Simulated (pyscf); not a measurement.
`[SiH3][N]([SiH3])[SiH3]` -> `[SiH4]` + `[SiH2]=[N][SiH3]`, an elimination (singlet surface; N–Si, H–Si broken, H–Si formed). Optimised with ωB97X-D3(BJ)/def2-SVP in PySCF. Energies in kJ/mol from the reactant's lowest minimum found.

Small-basis levels: PySCF, no dispersion term, spherical d functions. 

Q: In single points HF/STO-3G puts the saddle at 602.1 kJ/mol and the reaction energy at +402.8 kJ/mol. Should these be trusted to within a few kcal/mol? Compare with ωB97M-D3(BJ)/def2-TZVP.

A: ωB97M-D3(BJ)/def2-TZVP gives ΔE‡ = 256.2 kJ/mol and ΔE = +251.7 kJ/mol. HF/STO-3G lies 345.8 kJ/mol over it in the barrier and 151.1 kJ/mol over it in the reaction energy, so on this step it does not hold to within 12.6 kJ/mol. ωB97M-D3(BJ)/def2-TZVP has limits of its own. On the product side the descent ends in a complex, 21.1 kJ/mol under the separated species and 10.6 kJ/mol under the saddle at ωB97X-D3(BJ)/def2-TZVP. At the saddle there is also a short Si–Si contact that neither side keeps. At ωB97X-D3(BJ)/def2-TZVP the barrier from the zero used here is 266.7 kJ/mol. H₂Si=N–SiH₃ lies 42.2 kJ/mol over its isomer :HSi–NH–SiH₃ [singlet] (electronic energy, ωB97M-D3(BJ)/def2-TZVP). This is the saddle that the search found; another between the same sides may lie lower.
